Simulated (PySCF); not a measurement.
## A series of derivatives of ethene

Parent skeleton `[CH2:1]=[CH2:2]`; one hydrogen on atom 1 is replaced by X. Hydrogens on one atom are averaged.

- GFN2-xTB structure
- σ from GIAO-PBE0/pcSseg-1
- program: PySCF
- one computed conformer, in vacuum, non-relativistic Hamiltonian, equivalent nuclei averaged

Chemical shifts δ = σref − σ; TMS for 13C, 1H, all at this level.

Parent (X = H): C1 130.9, C2 130.9, H(C1) 5.79, H(C2) 5.79 ppm. Effects are Δδ = δ(X) − δ(H), positive for deshielding.

Known members:
| X | C1 | C2 | H(C1) | H(C2) |
| --- | --- | --- | --- | --- |
| CH2F | +11.0 | -11.6 | +0.19 | -0.04 |
| NMe2 | +18.3 | -47.0 | +0.32 | -2.04 |
| N-pyrrolidinyl | +10.8 | -51.2 | +0.64 | -2.22 |
| SCH3 | +12.9 | -21.7 | +0.74 | -0.71 |
| 2-pyridyl | +11.8 | -2.1 | +1.09 | +0.90 |

Four more derivatives gave (Δδ, ppm):
| compound | C1 | C2 | H(C1) | H(C2) |
| --- | --- | --- | --- | --- |
| 1 | +18.0 | -10.7 | +0.41 | -0.51 |
| 2 | +14.1 | -12.6 | +1.05 | +0.17 |
| 3 | -15.2 | +15.6 | -0.01 | +0.68 |
| 4 | +6.1 | +5.8 | +0.83 | +0.57 |

**Question.** Their substituents are CN, CONMe2, Ph, nPr. Which is which?

**Answer.** 1: X = nPr (C=CCCC); 2: X = Ph (C=Cc1ccccc1); 3: X = CN (C=CC#N); 4: X = CONMe2 (C=CC(=O)N(C)C).

Run times: 10 timed runs behind this (PBE0/pcSseg-1 NMR shielding; inputs of 6 to 18 atoms) took 1.9 to 24 s of wall time each (median 11 s), on one thread (processor not recorded).
